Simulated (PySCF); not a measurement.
Computed shifts of a molecule C4H4N2, PBE/pcSseg-1 run with PySCF, GIAO, gas phase, atoms alike by connectivity averaged where their shifts nearly agree, in ppm (number of nuclei): ¹³C: 150.9 (4). ¹⁵N: 375.4 (2). ¹H: 8.82 (4). References: ¹³C against TMS (σ = 182.0 ppm); ¹⁵N against NH3 (σ = 267.0 ppm); ¹H against TMS (σ = 31.49 ppm), references at their B3LYP-D3(BJ)/def2-TZVP geometries, non-relativistic. Geometry: PBE0-D3(BJ)/def2-SVP. One conformer was computed; it need not be the lowest.

Task: Identify the compound among the candidates.
A) C=C/N=C\C#N
B) C=C1N=CC=N1
C) c1cnccn1
D) N#CCCC#N

Result: C, c1cnccn1
